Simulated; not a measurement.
Input (RPA@PBE/cc-pVTZ):

Input:
```yaml
crystal:
  periodic: [false, false, false]
  atoms:
    - {symbol: O, position_ang: [0.05868076, 0.71529811, -0.05163121]}
    - {symbol: O, position_ang: [0.04226471, -0.60960507, -0.00105923]}
    - {symbol: H, position_ang: [-0.80756382, -0.84554439, 0.42152350]}
basis:
  gaussian:
    orbitals: cc-pVTZ
hamiltonian:
  xc: pbe
magnetization: {spin_polarized: true, initial_magnetization: 1}
correlation: {method: rpa, electrons: outside_noble_gas}
```

Output:

```
Functional definition: PBE
integrals: 0.02 GiB planned
451 factors; integrals over basis functions are off by at most 1.0e-3 eV
mean field: 0.15 GiB planned
mean field evaluation 1: about -4102.4101 eV, gradient 2.3e1 eV
mean field evaluation 2: about -4102.4088 eV, gradient 2.3e1 eV
mean field evaluation 4: about -4103.9981 eV, gradient 2.8e0 eV
mean field evaluation 8: about -4104.0241 eV, gradient 2.5e-1 eV
mean field evaluation 16: about -4104.0243 eV, gradient 1.3e-5 eV
mean field evaluation 32: about -4104.0083 eV, gradient 3.3e-1 eV
mean field -4104.02430912 eV, -150.8201115525 hartree, gradient 2.5e-6 eV, S^2 0.751898; 6 other end points of the search recorded, 0 dependent functions left out
2 core orbitals not correlated
reference -4087.24534042 eV, -150.2034958261 hartree; 7, 6 occupied and 65, 66 virtual orbitals, 451 factors
Total energy: -4106.60880160 eV, -150.9150898996 hartree
```
